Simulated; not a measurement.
One start relaxed at several levels (unnamed code in def2-TZVP; correlated levels with the program's default frozen cores; the program runs unrestricted): methane, multiplicity 3.

```xyz
5

C     -0.0021     0.0016    -0.0037
H     -0.7092    -0.2755    -0.7368
H      0.1087     1.0694     0.0158
H     -0.3479    -0.3157     0.9533
H      0.9505    -0.4799    -0.2285
```
Charge 0, spin multiplicity 3.

MP2 started from a stationary point reached with r2SCANh/def2-TZVP; CCSD(T) started from a stationary point reached with r2SCANh/def2-TZVP. Bonds are judged by distance (1.2 times the sum of covalent radii, 1.32 for bridging hydrogen, 1.5 where pieces are held stiffly; atoms across a flat four-ring of two O, N, S or halogen bridges, and doubly bridged s-block atoms, are not joined).

The multiplicity alone is fixed; the levels may sit in different spatial states.

| level | first stationary point | lowering from it (kcal/mol) | final structure | point group | C–H bonds (Å) | lowest mode (cm⁻¹) | rough cost (core-s, shared machine) |
|---|---|---|---|---|---|---|---|
| r2SCANh | no bound minimum reached, the pieces drift apart (imaginary modes left, in cm⁻¹: 28i) | 0.0 | separated CH3 + H (closest contact H···H 4.7 Å), [CH3].[H] | C1 | 1.078 | - | 40 |
| CAM-B3LYP | no bound minimum reached, the pieces drift apart | 0.0 | separated CH3 + H (closest contact H···H 5.8 Å), [CH3].[H] | Cs | 1.078 | - | 40 |
| MP2 | no bound minimum reached, the pieces drift apart (imaginary modes left, in cm⁻¹: 28i, 26i) | 0.0 | separated CH3 + H (closest contact H···H 5.1 Å), [CH3].[H] | C1 | 1.076 | - | 20 (from a pre-relaxed start) |
| CCSD(T) | very flat minimum (lowest mode 10 cm⁻¹; its symmetry is not resolved) | 0.0 | separated CH3 + H (closest contact H···H 4.7 Å), [CH3].[H] | C1 | 1.081 | 10 | 200 (from a pre-relaxed start) |

Which piece holds the spin is not read from the run. Distances between the pieces and their soft modes are only loosely converged.
r2SCANh: At this level the state lies 107.5 kcal/mol above the end found at multiplicity 1.
r2SCANh: At the end point <S²> = 2.01.
CAM-B3LYP: At this level the state lies 111.2 kcal/mol above the end found at multiplicity 1.
CAM-B3LYP: At the end point <S²> = 2.00.
MP2: At this level the state lies 108.5 kcal/mol above the end found at multiplicity 1.
MP2, CCSD(T): At the end point <S²> of the reference = 2.01.
CCSD(T): At this level the state lies 109.4 kcal/mol above the end found at multiplicity 1.
